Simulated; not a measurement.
Breaking the Li1–H2 bond in LiH (multiplicity 1 held). Energies count from the point at 1.591 Å.


R- and RO- levels are restricted; in cc, def2 and unpolarised 6-31G sets they are followed outwards from rest. Active spaces are followed from rest. Full CI gives the lowest state of the spin. With two correlated electrons CCSD equals full CI. Curves can end on different states.

Correlated levels freeze the cores.

Codes used: unnamed code (Gaussian basis) for Hartree–Fock, density functionals and correlated methods. Values without a source in brackets are computed.

| level | energy at R = 6.363 Å (eV) |
|---|---|
| R-HF/cc-pVDZ | 4.743 |
| R-MP2/cc-pVDZ | 3.211 |
| R-CCSD/cc-pVDZ | 2.248 |
| R-CCSD(T)/cc-pVDZ | 2.248 |
| R-CCSDT(Q)/cc-pVDZ | 2.248 |
| SC-NEVPT2 on CASSCF(2,2)/cc-pVDZ | ? |
| FIC-NEVPT4(SD) on CASSCF(2,2)/cc-pVDZ | 2.214 |
| FIC-MRCISD+Q on CASSCF(2,2)/cc-pVDZ | 2.246 |
| FCI/cc-pVDZ | 2.248 |

Question: What belongs in the gaps?

Answer: 
- SC-NEVPT2 on CASSCF(2,2)/cc-pVDZ, energy at R = 6.363 Å (eV): 2.092

Doubts at one or more of the structures used: a restricted determinant that unrestricted orbitals would lower (R-HF/cc-pVDZ, R-MP2/cc-pVDZ, R-CCSD/cc-pVDZ, R-CCSD(T)/cc-pVDZ, R-CCSDT(Q)/cc-pVDZ); other coupled-cluster roots lie near (R-CCSD/cc-pVDZ, R-CCSD(T)/cc-pVDZ, R-CCSDT(Q)/cc-pVDZ); T1 above 0.05 (R-CCSD/cc-pVDZ, R-CCSD(T)/cc-pVDZ, R-CCSDT(Q)/cc-pVDZ).

The program is a quantum-chemistry and plane-wave code.
